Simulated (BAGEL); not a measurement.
# C2H6P2 (SMILES PP1CC1) at HF/STO-3G (density fitting with qzvpp-jkfit)

What is the vertical ionisation energy of C2H6P2 at HF/STO-3G (density fitting with qzvpp-jkfit)? 

The calculation is run with BAGEL 1.2.2.

2 further runs of the same task are left out: 2 set aside as unsound or not needed.

## Step 1: The structure to begin with

The species is C2H6P2 (10 atoms), meant as a singlet with charge 0. As SMILES, `PP1CC1`. The shape is that of a GFN2-xTB optimisation. This is one conformer, not always the lowest.

Bond lengths: P1–P2 2.171 Å, P2–C3 1.849 Å, P2–C4 1.849 Å, C3–C4 1.495 Å, P1–H5 1.394 Å, P1–H6 1.394 Å, C3–H7 1.082 Å, C3–H8 1.082 Å, C4–H9 1.082 Å, C4–H10 1.082 Å. Some angles: P1–P2–C3 97.9°, P1–P2–C4 97.8°, C3–P2–C4 47.7°, P2–C3–C4 66.2°, P2–C4–C3 66.2°, P2–P1–H5 93.6°, P2–P1–H6 93.9°, P2–C3–H7 117.7°, P2–C3–H8 115.8°, C4–C3–H7 118.1°.

## Step 2: The energy at HF/STO-3G (density fitting with qzvpp-jkfit)

input.json reads:

```json
{ "bagel" : [

{
  "title" : "molecule",
  "basis" : "sto-3g",
  "df_basis" : "qzvpp-jkfit",
  "angstrom" : true,
  "geometry" : [
    { "atom" : "P", "xyz" : [   -1.696670,    0.752910,   -0.478060 ] },
    { "atom" : "P", "xyz" : [    0.459320,    0.639280,   -0.703610 ] },
    { "atom" : "C", "xyz" : [    0.688340,   -1.090920,   -0.093500 ] },
    { "atom" : "C", "xyz" : [    0.850390,   -0.049760,    0.966980 ] },
    { "atom" : "H", "xyz" : [   -1.927680,    0.767510,   -1.852560 ] },
    { "atom" : "H", "xyz" : [   -1.712650,    2.145140,   -0.413180 ] },
    { "atom" : "H", "xyz" : [   -0.184770,   -1.729370,   -0.052920 ] },
    { "atom" : "H", "xyz" : [    1.582360,   -1.595710,   -0.435020 ] },
    { "atom" : "H", "xyz" : [    1.852480,    0.138010,    1.329210 ] },
    { "atom" : "H", "xyz" : [    0.088870,    0.022910,    1.732670 ] }
  ]
},
{
  "title" : "hf"
},
{
  "title" : "print",
  "file" : "orbitals.molden",
  "orbitals" : true
}

]}
```

Run with:

```
BAGEL_NUM_THREADS=1 BAGEL input.json > input.out
```

The program printed:

```text
* using 1 threads per process

  ===============================================================
  ===============================================================

  *** Geometry ***

  { "atom" : "P", "xyz" : [     -3.206242,      1.422794,     -0.903402 ] },
  { "atom" : "P", "xyz" : [      0.867989,      1.208064,     -1.329630 ] },
  { "atom" : "C", "xyz" : [      1.300774,     -2.061540,     -0.176689 ] },
  { "atom" : "C", "xyz" : [      1.607004,     -0.094033,      1.827327 ] },
  { "atom" : "H", "xyz" : [     -3.642787,      1.450384,     -3.500831 ] },
  { "atom" : "H", "xyz" : [     -3.236439,      4.053727,     -0.780797 ] },
  { "atom" : "H", "xyz" : [     -0.349165,     -3.268036,     -0.100004 ] },
  { "atom" : "H", "xyz" : [      2.990227,     -3.015455,     -0.822069 ] },
  { "atom" : "H", "xyz" : [      3.500680,      0.260801,      2.511843 ] },
  { "atom" : "H", "xyz" : [      0.167940,      0.043294,      3.274272 ] },

  Number of auxiliary basis functions:      514

  Since a DF basis is specified, we compute 2- and 3-index integrals:
    o Being stored without compression. Storage requirement is 0.005 GB

  Number of basis functions:       34
  Number of electrons      :       48

    * METHOD: MOLECULE                             0.19

  *** RHF ***

  === Nuclear Repulsion ===
   213.1350411035

      * DIIS with orbital gradients will be used.

  === RHF iteration (sto-3g) ===
      0       -752.08646612          0.00556109           0.03
      1       -752.10230478          0.00161043           0.03
      2       -752.10361195          0.00054333           0.03
      3       -752.10376386          0.00005726           0.03
      4       -752.10376714          0.00001617           0.03
      5       -752.10376745          0.00000362           0.03
      6       -752.10376747          0.00000082           0.03
      7       -752.10376747          0.00000015           0.03
      8       -752.10376747          0.00000004           0.03
      9       -752.10376747          0.00000001           0.03
     10       -752.10376747          0.00000000           0.03
    * SCF iteration converged.

    * Permanent dipole moment:
           (    0.019250,    -0.091920,     0.083512) a.u.

    * METHOD: HF                                   0.40

    * METHOD: PRINT                                0.00

  ===============================================================
```

Run time: 0.76 s. Hardware: 1 thread of Arm Neoverse V2, shared host; peak memory 0.082 GiB.

## Step 3: The doublet cation at the same level

job.json reads:

```json
{ "bagel" : [

{
  "title" : "molecule",
  "basis" : "sto-3g",
  "df_basis" : "qzvpp-jkfit",
  "angstrom" : true,
  "geometry" : [
    { "atom" : "P", "xyz" : [   -1.696670,    0.752910,   -0.478060 ] },
    { "atom" : "P", "xyz" : [    0.459320,    0.639280,   -0.703610 ] },
    { "atom" : "C", "xyz" : [    0.688340,   -1.090920,   -0.093500 ] },
    { "atom" : "C", "xyz" : [    0.850390,   -0.049760,    0.966980 ] },
    { "atom" : "H", "xyz" : [   -1.927680,    0.767510,   -1.852560 ] },
    { "atom" : "H", "xyz" : [   -1.712650,    2.145140,   -0.413180 ] },
    { "atom" : "H", "xyz" : [   -0.184770,   -1.729370,   -0.052920 ] },
    { "atom" : "H", "xyz" : [    1.582360,   -1.595710,   -0.435020 ] },
    { "atom" : "H", "xyz" : [    1.852480,    0.138010,    1.329210 ] },
    { "atom" : "H", "xyz" : [    0.088870,    0.022910,    1.732670 ] }
  ]
},
{
  "title" : "uhf",
  "charge" : 1,
  "nopen" : 1
},
{
  "title" : "print",
  "file" : "orbitals.molden",
  "orbitals" : true
}

]}
```

Run with:

```
BAGEL_NUM_THREADS=1 BAGEL job.json > job.out
```

The program printed:

```text
* using 1 threads per process

  ===============================================================
  ===============================================================

  *** Geometry ***

  { "atom" : "P", "xyz" : [     -3.206242,      1.422794,     -0.903402 ] },
  { "atom" : "P", "xyz" : [      0.867989,      1.208064,     -1.329630 ] },
  { "atom" : "C", "xyz" : [      1.300774,     -2.061540,     -0.176689 ] },
  { "atom" : "C", "xyz" : [      1.607004,     -0.094033,      1.827327 ] },
  { "atom" : "H", "xyz" : [     -3.642787,      1.450384,     -3.500831 ] },
  { "atom" : "H", "xyz" : [     -3.236439,      4.053727,     -0.780797 ] },
  { "atom" : "H", "xyz" : [     -0.349165,     -3.268036,     -0.100004 ] },
  { "atom" : "H", "xyz" : [      2.990227,     -3.015455,     -0.822069 ] },
  { "atom" : "H", "xyz" : [      3.500680,      0.260801,      2.511843 ] },
  { "atom" : "H", "xyz" : [      0.167940,      0.043294,      3.274272 ] },

  Number of auxiliary basis functions:      514

  Since a DF basis is specified, we compute 2- and 3-index integrals:
    o Being stored without compression. Storage requirement is 0.005 GB

  Number of basis functions:       34
  Number of electrons      :       48

    * METHOD: MOLECULE                             0.19

  *** Open-shell HF ***

  === Nuclear Repulsion ===
   213.1350411035

      * DIIS with orbital gradients will be used.

  === UHF iteration (sto-3g) ===
      0       -751.85829895          0.01468689           0.06
      1       -751.89533456          0.00348056           0.06
      2       -751.89973034          0.00148605           0.06
      3       -751.90132754          0.00081335           0.05
      4       -751.90179270          0.00044832           0.06
      5       -751.90205484          0.00011619           0.06
      6       -751.90208238          0.00003463           0.06
      7       -751.90209177          0.00001515           0.06
      8       -751.90209692          0.00001159           0.06
      9       -751.90210195          0.00000763           0.06
     10       -751.90210419          0.00000476           0.06
     11       -751.90210462          0.00000340           0.06
     12       -751.90210480          0.00000236           0.05
     13       -751.90210483          0.00000139           0.06
     14       -751.90210486          0.00000059           0.06
     15       -751.90210486          0.00000022           0.06
     16       -751.90210486          0.00000013           0.06
     17       -751.90210486          0.00000009           0.06
     18       -751.90210486          0.00000005           0.05
     19       -751.90210486          0.00000003           0.06
     20       -751.90210486          0.00000002           0.06
     21       -751.90210486          0.00000001           0.06
    * SCF iteration converged.

    * S^2 (UHF) is 0.7993

    * Permanent dipole moment:
           (    0.372071,    -0.423844,     0.353356) a.u.

    * METHOD: UHF                                  1.33

    * METHOD: PRINT                                0.00

  ===============================================================
```

It took 1.7 s on 1 thread of Arm Neoverse V2, shared host; peak memory 0.082 GiB.

## Step 4: What came out

At HF/STO-3G (density fitting with qzvpp-jkfit):

| quantity | value |
| --- | --- |
| singlet C2H6P2: total energy | -752.10377 Eh |
| singlet C2H6P2: dipole moment | 0.32 D |
| singlet C2H6P2: HOMO energy | -6.42 eV |
| singlet C2H6P2: LUMO energy | 9.76 eV |
| singlet C2H6P2: HOMO–LUMO gap | 16.18 eV |
| doublet cation: total energy | -751.90210 Eh |
| doublet cation: ⟨S²⟩ | 0.799 |
| vertical ionisation energy (to the doublet cation) | 5.488 eV |

In words: Removing an electron at fixed nuclei costs 5.49 eV (127 kcal/mol). The negative HOMO energy of the first species, 6.42 eV, lies 0.93 eV above that difference. In a minimal basis such a difference can be off by several eV, whatever the method.
